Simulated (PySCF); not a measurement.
A species of formula C8H11N has this rotational fingerprint, computed with PySCF 2.14.0, PBE0-D3(BJ)/def2-SVP geometry optimisation, gas phase:

```
Rotational constants : A = 4737, B = 964.1, C = 810.0 MHz
Dipole components    : |μa| = 1.59 D, |μb| = 0.35 D, |μc| = 0.41 D
Inertial defect      : -6.98 u·Å²
κ                    : -0.92
```

Problem. Which structure is it? (One computed conformer of each.)
A. `[CH3:1][NH:2][c:3]1[cH:4][cH:5][c:6]([CH3:7])[cH:8][cH:9]1` with C1–N2–C3–C4 -170° (N-methyl-p-toluidine)
B. `CN(C)c1ccccc1`
C. `[CH3:1][CH:2]([CH3:3])[c:4]1[cH:5][cH:6][n:7][cH:8][cH:9]1` with C1–C2–C4–C5 -62°
D. `[CH3:1][CH2:2][NH:3][c:4]1[cH:5][cH:6][cH:7][cH:8][cH:9]1` with C1–C2–N3–C4 -178°, C2–N3–C4–C5 -12°
E. `N#C[C@@H]1CC[C@H]2C[C@@H]1C2`
F. `[CH3:1][CH2:2][c:3]1[cH:4][cH:5][c:6]([NH2:7])[cH:8][cH:9]1` with C1–C2–C3–C4 88°

Solution. A. It is CNc1ccc(C)cc1, a near-prolate asymmetric top. The candidates at the same level (rigid rotor, commonest isotopes):

```
                      SMILES  A (MHz)  B (MHz)  C (MHz)  μa (D)  μb (D)  μc (D)  Δ (u·Å²)  point group                        rotor
               CN(C)c1ccccc1     3501     1231    922.3    2.08    0.00    0.14     -6.94           Cs               asymmetric top
               CCc1ccc(N)cc1     4402    946.8    837.8    1.52    0.00    0.66    -45.39           Cs  near-prolate asymmetric top
                 CCNc1ccccc1     4828    888.9    758.6    2.03    0.40    0.41     -7.02      near Cs  near-prolate asymmetric top
               CC(C)c1ccncc1     3470     1081     1003    2.72    0.35    0.00   -109.24           Cs  near-prolate asymmetric top
               CNc1ccc(C)cc1     4737    964.1    810.0    1.59    0.35    0.41     -6.98            –  near-prolate asymmetric top
N#C[C@@H]1CC[C@H]2C[C@@H]1C2     3222     1332     1152    4.03    0.49    0.94    -97.77           C1               asymmetric top
```

`CC(C)c1ccncc1` has A 27 % too low; `CCNc1ccccc1` has B 8 % too low; `CCc1ccc(N)cc1` has A 7 % too low; `CN(C)c1ccccc1` has B 28 % too high; `N#C[C@@H]1CC[C@H]2C[C@@H]1C2` has C 42 % too high. No structure here is proved a minimum.

Run times: 6 timed runs behind this (PBE0-D3(BJ)/def2-SVP geometry optimisation; inputs of 20 atoms) took 57 s to 1.9 min of wall time each (median 82 s), on one thread of Arm Neoverse V2 (where recorded). Some hosts were shared with other jobs.
